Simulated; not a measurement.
# Ge–Si–OH, doublet in cc-pVDZ: errors against UCCSDT(Q)

Geometry: displaced at random from a stationary point.

```xyz
4

Ge    0.0646   -0.1404    2.5609
Si   -0.1003   -0.2290    0.3793
O    -0.0237   -0.2174   -1.2635
H     0.0594    0.5868   -1.6768
```

Basis cc-pVDZ. Only valence electrons are correlated (noble-gas cores and the filled d shells of p-block atoms frozen), which leaves 15 electrons in 44 orbitals. R marks a restricted (for open shells ROHF) determinant, U an unrestricted one. No spin–orbit coupling is included, and no scalar relativity.

Full CI isn't at hand for all of this; UCCSDT(Q) serves as the reference, and is uncertain by the last step of the cluster series or more.

Unrestricted rows (U) aren't spin-pure: their determinants' ⟨S²⟩ exceeds S(S+1) by up to 0.39, so they mix in states of higher spin.

```
UHF ⟨S²⟩                          : 1.138
T1 diagnostic (RCCSD)             : 0.0225
largest doubles amplitude (RCCSD) : 0.082
T1 diagnostic (UCCSD)             : 0.0604
```

Q: From what is known of these methods and the diagnostics, rank them by the size of their error in total energy against UCCSDT(Q) in cc-pVDZ, smallest first (an estimate: the text doesn't fix the numbers).
A. UCCSDT
B. UCCSD
C. UCCSD(T)
D. UMP2
E. UHF

A: A (50 meV), C (101 meV), B (492 meV), D (1471 meV), E (10363 meV).

All errors are against UCCSDT(Q) in cc-pVDZ. Within each family the higher level lies nearer, as is usual though not guaranteed.

Cost: 103 timed runs behind this (inputs of 4 atoms) took 2 s to 7.7 min of wall time each (median 15 s), on one thread of Arm Neoverse V1. For example: CCSD(T)/cc-pVDZ (12 runs), 6 to 64 s each; CCSDT(Q)/cc-pVDZ (12 runs), 57 s to 7.7 min each. Launch command: `dft run in.yaml --threads 1 --pin off --events-out ev --progress --plain --max-ram 2393MiB`. Each time covers all that its run computed. The hosts were shared with other jobs. The program was a development build.
